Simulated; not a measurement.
System: N2, net charge 0, triplet state. 
Coordinates optimised at B3LYP-D3(BJ)/def2-TZVP:
```xyz
2

N      0.0000     0.0000    -0.6362
N      0.0000     0.0000     0.6362
```
Charge 0, spin multiplicity 3 (an excited state; the ground state of N2 is a singlet). In all three basis sets the energies rest on the lowest UHF solution found, which is strongly spin-contaminated (⟨S²⟩ ≈ 2.3, against 2 for a pure triplet). The CCSD T1 diagnostic is large, about 0.07.

Basis-set convergence of Hartree-Fock and CCSD correlation energies (hartree) with the program. Cores are frozen in MP2, double hybrids, RPA and coupled cluster. Open shells: UHF or UKS. Spin-orbit coupling is left out. Non-relativistic.

```csv
basis,functions,E(HF),"E(corr, CCSD)"
def2-SVP,28,-108.65464,-0.27112
def2-TZVPP,62,-108.79163,-0.32715
def2-QZVPP,114,-108.79600,-0.34614
```

Q: Extrapolate the correlation energy of the two largest sets (X = 3 and 4) as X^-3.

A: E(corr) = (64·(-0.34614) - 27·(-0.32715))/37 = -0.3600 Eh, an estimate of the basis-set limit. The largest set recovers 96.2 % of it.
